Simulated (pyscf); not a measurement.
**Multi-bond step: HO–Si(F)(O–SiH₃)–O–SiH₃ + HF + H₂O → F–Si(F)(O–SiH₃)–O–SiH₃ + H₂O + H₂O**

Gas phase, singlet surface, charge 0. Bonds broken: Si3–O7, H15–F16, H17–O18. Bonds formed: Si3–F16, O7–H17, H15–O18. Optimised with ωB97X-D3(BJ)/def2-SVP in PySCF.

Transition state (Å):

```xyz
19

Si     0.3648    -0.3539    -2.2089
O     -0.0602     0.3122    -0.7333
Si     0.7082     0.4520     0.7260
F      0.8522    -0.8543     1.7210
O     -0.5661     1.2296     1.5160
Si    -2.1464     1.3603     1.0129
O      1.8478     1.6325     1.3026
H      0.7516    -1.7838    -2.0638
H     -0.8457    -0.2638    -3.0709
H      1.4696     0.4138    -2.8456
H     -2.2815     2.2826    -0.1515
H     -2.7313     0.0335     0.6648
H     -2.9210     1.9350     2.1514
H      1.3581     2.2639     1.8481
H      3.1606    -0.2846     0.8065
F      2.2092    -0.2315    -0.1282
H      2.9948     0.8683     1.7753
O      3.5888    -0.0078     1.7523
H      3.1436    -0.6134     2.3712
```

One imaginary mode, 232i cm⁻¹; descent along it reached the two sides named, in the forms told below.

```json
[
 {"bond": "Si3–O7", "change": "breaks", "reactant side (Å)": "1.660", "saddle": "1.739", "product side": "1.995"},
 {"bond": "H15–F16", "change": "breaks", "reactant side (Å)": "0.965", "saddle": "1.335", "product side": "2.372"},
 {"bond": "H17–O18", "change": "breaks", "reactant side (Å)": "0.975", "saddle": "1.059", "product side": "1.669"},
 {"bond": "Si3–F16", "change": "forms", "reactant side (Å)": "2.9", "saddle": "1.857", "product side": "1.648"},
 {"bond": "O7–H17", "change": "forms", "reactant side (Å)": "1.921", "saddle": "1.457", "product side": "0.998"},
 {"bond": "H15–O18", "change": "forms", "reactant side (Å)": "1.558", "saddle": "1.075", "product side": "0.969"}
]
```

Electronic energies relative to the separated reactants (kcal/mol):

```tsv
level	barrier	reaction energy	reverse barrier
ωB97X-D3(BJ)/def2-TZVP	-3.5	-8.2	4.7
PBE/def2-TZVP	-6.0	-9.0	3.0
r²SCAN/def2-TZVP	-8.6	-9.3	0.7
B3LYP-D3(BJ)/def2-TZVP	-3.2	-9.5	6.3
PBE0-D3(BJ)/def2-TZVP	-6.1	-8.6	2.4
M06-2X/def2-TZVP	-6.2	-8.6	2.4
ωB97M-D3(BJ)/def2-TZVP	-4.0	-9.0	5.0
HF/def2-TZVP	21.5	-10.3	31.8
```

With ωB97M-D3(BJ)/def2-TZVP energies and thermal terms (ideal gas, 1 atm, RRHO with modes under 100 cm⁻¹ raised to 100, one conformer, R ln 2 for chiral ones without a mode under 150 cm⁻¹), in kcal/mol. The separated product F–Si(F)(O–SiH₃)–O–SiH₃ kept two small imaginary modes (27i and 23i cm⁻¹), so it is not a strict minimum and ΔG is rougher for it:

```tsv
T (K)	ΔH‡	ΔG‡	ΔH	ΔG
298	-1.9	21.8	-8.5	-8.7
600	-2.5	46.2	-9.0	-8.7
900	-1.7	70.4	-9.5	-8.4
1200	-0.4	94.3	-9.9	-7.9
```

On the reactant side the descent ends in a bound adduct, 18.1 kcal/mol under the separated species and 14.5 kcal/mol under the saddle at ωB97X-D3(BJ)/def2-TZVP. On the product side the descent ends in an adduct with a O–Si contact (not fully relaxed), 10.0 kcal/mol under the separated species and 14.7 kcal/mol under the saddle at ωB97X-D3(BJ)/def2-TZVP. At ωB97X-D3(BJ)/def2-TZVP, PBE, r²SCAN, B3LYP-D3(BJ), PBE0-D3(BJ), M06-2X, ωB97M-D3(BJ) the saddle lies under the separated reactants, which points to a path from their complex (located at ωB97X-D3(BJ) alone). What is counted as broken (O–Si) persists as a longer contact in the product adduct; parting that adduct is a step of its own. One saddle was located; it need not be the lowest between these sides.
